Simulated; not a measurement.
Rock-salt NaI, relaxed (plane waves) with several semilocal functionals. Each gives its own volume and its own elastic constant C11:

```
level   V0 (Å³/atom)  elastic constant C11 (GPa)   ln V0  ln C11
------  ------------  --------------------------  ------  ------
LDA           30.663                       44.36  3.4231  3.7923
r²SCAN        33.710                       35.54  3.5178  3.5707
PBE           34.798                       29.53  3.5496  3.3854
```

Question: Fit a straight line to ln C11 against ln V0. What does it predict for PBEsol, whose volume is 32.822 Å³/atom?

Answer: With x = ln V0 and y = ln C11: means 3.49683 and 3.58280; Σ(Δx Δy) = -0.02612, Σ(Δx²) = 0.008661, so the slope is -3.02. At x = 3.4911 the line gives y = 3.58280 + (-3.02) × (3.4911 − 3.49683) = 3.6001, or 36.60 GPa. The run with PBEsol gives 35.92 GPa, -1.9 % from the line. The rows used scatter about it by up to 5.3 %, while the largest value lies 50 % above the smallest.

The program's density-functional and Hartree–Fock values are scalar-relativistic unless marked +SOC, with PAW data made under PBE.

The program is a first-principles code.
